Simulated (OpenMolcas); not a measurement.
**AlSiH4Cl (SMILES [SiH3][AlH][Cl]), step by step**

We compute a series of 14 runs (HF/ANO-S-MB, CASSCF(2,2)/ANO-S-VDZ, CASPT2[IPEA 0](2,2)/ANO-S-VDZ, PC-NEVPT2(2,2)/ANO-S-VDZ, MRCI(2,2)/ANO-S-VDZ, CASPT2[IPEA 0.5](2,2)/ANO-S-VDZ, CASPT2(2,2)/ANO-S-VDZ) of AlClH4Si. 

Program for the calculation: OpenMolcas 26.06.

1 further run of the same task is left out (it didn't finish).

## Step 1: The structure to begin with

AlSiH4Cl has 7 atoms, charge 0, and is taken as a singlet. As SMILES, `[SiH3][AlH][Cl]`. The coordinates come from a PBE0-D4/def2-TZVP relaxation.

Bond lengths: Si1–Al2 2.446 Å, Al2–Cl3 2.104 Å, Si1–H4 1.490 Å, Si1–H5 1.490 Å, Si1–H6 1.489 Å, Al2–H7 1.581 Å. Angles: Si1–Al2–Cl3 116.2°, Si1–Al2–H7 127.5°, Cl3–Al2–H7 116.3°, Al2–Si1–H4 110.2°, Al2–Si1–H5 110.2°, Al2–Si1–H6 112.2°, H4–Si1–H5 107.8°, H4–Si1–H6 108.2°, H5–Si1–H6 108.1°.

## Step 2: A single-point energy at HF/ANO-S-MB (run 1)

coord.xyz

```xyz
7

Si    -0.861200     0.582500    -0.311200
Al     1.094800    -0.612400     0.543100
Cl     1.783400    -2.223100    -0.622900
H     -2.012700    -0.351800    -0.455300
H     -0.567600     1.154700    -1.655100
H     -1.276600     1.696100     0.586300
H      1.901100    -0.314000     1.869500
```

step1.inp

```
>>> EXPORT MOLCAS_PRINT=2

&GATEWAY
 Coord = coord.xyz
 Basis = ANO-S-MB
 Group = NoSym

&SEWARD

&SCF
 PrOrbitals = 1
```

Run with:

```bash
$ export MOLCAS_MEM=1860
$ pymolcas step1.inp > step1.log
```

What it wrote, cut to the lines that bear on the results:

```text
--- Start Module: gateway ---
[...]
--- Stop Module: gateway /rc=_RC_ALL_IS_WELL_ ---
--- Start Module: seward ---
[...]
      Basis functions           31
--- Stop Module: seward /rc=_RC_ALL_IS_WELL_ ---
--- Start Module: scf ---
[...]
       Convergence after   8 Iterations
[...]
::    Total SCF energy                               -992.5360929773
[...]
      Total spin, S                                     0.0000000000
[...]
      Total electronic charge=   48.000000
      Total            charge=   -0.000000
[...]
      Dipole Moment (debye):
      Origin of the operator (angstrom)=    0.7007   -0.8064   -0.1648
                   X= -2.7448E-01               Y=  1.2641E+00               Z=  1.2323E+00           Total=  1.7866E+00
      Quadrupole Moment (debye*angstrom):
[...]
--- Stop Module: scf /rc=_RC_ALL_IS_WELL_ ---
[...]
```

It took 1.7 s on 1 thread of Arm Neoverse V2, shared host; peak memory 0.37 GiB.

## Step 3: The vertical excitations at CASSCF(2,2)/ANO-S-VDZ (3 states averaged) (run 2)

coord.xyz is that of step 2.

step2.inp

```
&GATEWAY
  Coord = coord.xyz
  Basis = ANO-S-MB
  Group = NoSym

&SEWARD

&RASSCF
  FileOrb = $CurrDir/step1.ScfOrb
  Alter = 1
  1 25 26
  Spin = 1
  Nactel = 2 0 0
  Inactive = 23
  Ras2 = 2
  CIRoot = 3 3 1
  OrbListing = Nothing
>>> COPY $Project.RunFile RUNFIL1
>>> COPY $Project.RasOrb INPORB

&GATEWAY
  Coord = coord.xyz
  Basis = ANO-S-VDZ
  Group = NoSym

&SEWARD
>>> COPY $Project.RunFile RUNFIL2

&EXPBAS

&RASSCF
  FileOrb = $Project.ExpOrb
  Spin = 1
  Nactel = 2 0 0
  Inactive = 23
  Ras2 = 2
  CIRoot = 3 3 1
  OrbListing = Nothing
```

Run with:

```bash
$ export MOLCAS_MEM=1860
$ pymolcas step2.inp > step2.log
```

What it wrote, cut to the lines that bear on the results:

```text
[...]
      Basis functions           31
[...]
      Number of active orbitals                  2
[...]
      Spin quantum number                      0.0
[...]
      Active orbitals                            2
[...]
      Number of CSFs                             3
[...]
      Number of root(s) required                 3
[...]
      Convergence after 54 iterations
[...]
      printout of CI-coefficients larger than  0.05 for root  1
      energy=    -992.533204
      conf/sym  11     Coeff  Weight
             1  20   0.97289 0.94652
             2  ud   0.23095 0.05334
[...]
      Natural orbitals and occupation numbers for root  1
      sym 1:   1.999539   0.000461
      Natural orbitals and occupation numbers for root  2
      sym 1:   0.999992   1.000008
      Natural orbitals and occupation numbers for root  3
      sym 1:   0.000461   1.999539
      ************************************************************************************************************************
      *                                                    Final results                                                     *
[...]
::    RASSCF root number  1 Total energy:   -992.53320395
::    RASSCF root number  2 Total energy:   -992.34151574
::    RASSCF root number  3 Total energy:   -992.07022628
[...]
      Basis functions           47
[...]
      Convergence after 20 iterations
[...]
      Natural orbitals and occupation numbers for root  1
      sym 1:   1.998644   0.001356
      Natural orbitals and occupation numbers for root  2
      sym 1:   1.000085   0.999915
      Natural orbitals and occupation numbers for root  3
      sym 1:   0.001356   1.998644
      ************************************************************************************************************************
      *                                                    Final results                                                     *
[...]
::    RASSCF root number  1 Total energy:   -992.65553943
::    RASSCF root number  2 Total energy:   -992.46693568
::    RASSCF root number  3 Total energy:   -992.21093273
[...]
      Total electronic charge=   48.000000
      Total            charge=   -0.000000
[...]
      Dipole Moment (debye):
      Origin of the operator (angstrom)=    0.7007   -0.8064   -0.1648
                   X= -4.6739E+00               Y=  3.8088E+00               Z= -8.7886E-01           Total=  6.0930E+00
      Quadrupole Moment (debye*angstrom):
[...]
```

Run time: 7.5 s. Hardware: 1 thread of Arm Neoverse V2, shared host; peak memory 0.38 GiB.

The roots found:

| excited state | energy (eV) |
| --- | --- |
| 1 | 5.132 |
| 2 | 12.098 |

Runs 3 to 8 aren't shown in full; the table further down has their settings and results.

## Step 4: The vertical excitations at CASPT2[IPEA 0.5](2,2)/ANO-S-VDZ (ipea shift 0.5 Eh, pt2 variant XMS, real shift 0.2 Eh, 3 states averaged) (run 9)

coord.xyz is that of step 3.

step9.input

```
&gateway
coord
coord.xyz
basis
ANO-S-VDZ
group
NoSym
&seward
&rasscf
fileorb
$CurrDir/step2.RasOrb
spin
1
nactel
2 0 0
inactive
23
ras2
2
ciroot
3 3 1
orblisting
Nothing
&caspt2
xmultistate
all
ipea
0.5
shift
0.2
&rassi
nrofjobiphs
1 all
iphnames
JOBMIX
ejob
```

Run with:

```bash
$ export MOLCAS_MEM=1860
$ pymolcas step9.input > step9.log
```

What it wrote, cut to the lines that bear on the results:

```text
--- Start Module: gateway ---
[...]
--- Stop Module: gateway /rc=_RC_ALL_IS_WELL_ ---
[...]
      Basis functions           47
[...]
      Number of active orbitals                  2
[...]
      Spin quantum number                      0.0
[...]
      Active orbitals                            2
[...]
      Number of CSFs                             3
[...]
      Number of root(s) required                 3
[...]
      Convergence after  4 iterations
[...]
      printout of CI-coefficients larger than  0.05 for root  1
      energy=    -992.655539
      conf/sym  11     Coeff  Weight
             1  20   0.22101 0.04885
             2  ud   0.62027 0.38473
             3  02   0.75261 0.56642
[...]
      Natural orbitals and occupation numbers for root  1
      sym 1:   0.001356   1.998644
      Natural orbitals and occupation numbers for root  2
      sym 1:   1.000085   0.999915
      Natural orbitals and occupation numbers for root  3
      sym 1:   1.998644   0.001356
      ************************************************************************************************************************
      *                                                    Final results                                                     *
[...]
::    RASSCF root number  1 Total energy:   -992.65553902
::    RASSCF root number  2 Total energy:   -992.46693514
[...]
      Total electronic charge=   48.000000
      Total            charge=   -0.000000
[...]
      Dipole Moment (debye):
      Origin of the operator (angstrom)=    0.7007   -0.8064   -0.1648
                   X= -4.6735E+00               Y=  3.8083E+00               Z= -8.7904E-01           Total=  6.0924E+00
      Quadrupole Moment (debye*angstrom):
[...]
--- Start Module: caspt2 ---
[...]
::    XMS-CASPT2 Root  3     Total energy:   -992.39041309
[...]
--- Stop Module: caspt2 /rc=_RC_ALL_IS_WELL_ ---
--- Start Module: rassi ---
[...]
::    RASSI State    1     Total energy:    -992.78793143372036
::    RASSI State    2     Total energy:    -992.60472709836972
::    RASSI State    3     Total energy:    -992.39041309203753
[...]
  SPIN-FREE ENERGIES:
  (Shifted by EMIN (a.u.) =       -992.7879314337)
 SF State       Relative EMIN(au)   Rel lowest level(eV)    D:o, cm**(-1)
     1             0.0000000000        0.0000000000              0.0000
     2             0.1832043354        4.9852439312          40208.7040
     3             0.3975183417       10.8170251354          87245.1915
[...]
```

Run time: 3.3 s. Hardware: 1 thread of Arm Neoverse V2, shared host; peak memory 0.38 GiB.

The roots found:

| excited state | energy (eV) | strength |
| --- | --- | --- |
| 1 | 4.985 | 0.0345 |
| 2 | 10.817 | 0.0002 |

Runs 10 to 13 aren't shown in full; the table further down has their settings and results.

[end of part 1 of 2]
